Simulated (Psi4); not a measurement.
Pair of molecules, SMILES F with SMILES F (the first has 2 atoms); geometry from B3LYP-D3(BJ)/def2-TZVP.
(charge 0, multiplicity 1):
```xyz
4

F     -0.00194    -0.04565     0.24124
H     -0.53058    -0.70195    -0.14685
F     -0.14213    -0.33612     2.93755
H      0.00303    -0.11432     2.04420
```

Calculation: SAPT0/jun-cc-pV(D+d)Z run with Psi4.

**Question.** Which attractive term is largest, and how does the interaction split up?

**Answer.** electrostatics -31.4, exchange 24.5, induction -8.8, dispersion -3.7, total -19.4 kJ/mol; the largest attraction is electrostatics.
